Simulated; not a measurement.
We consider rock-salt MgS, described by PBE (PAW).

A relaxed, unreconstructed slab of the (110) face has 16 atoms, two equal faces of 19.338 Å² each and an energy of -22627.8377 eV. A bulk cell of 4 atoms with the same orientation and in-plane k mesh has -5657.4983 eV. Energies are extrapolated to zero smearing.

Settings: plane-wave cutoff 500 eV, 6×8×1 k mesh (along the axes of the cell as run), gaussian smearing 0.02 eV, scalar-relativistic PAW data made under PBE.

Worked out: γ = (E_slab − N E_bulk per atom)/2A = [-22627.8377 − 16 × (-5657.4983/4)]/(2 × 19.338) = 0.0557 eV/Å². With 16.022 J/m² per eV/Å² this is 0.89 J/m², or 1.08 eV per surface cell and face.
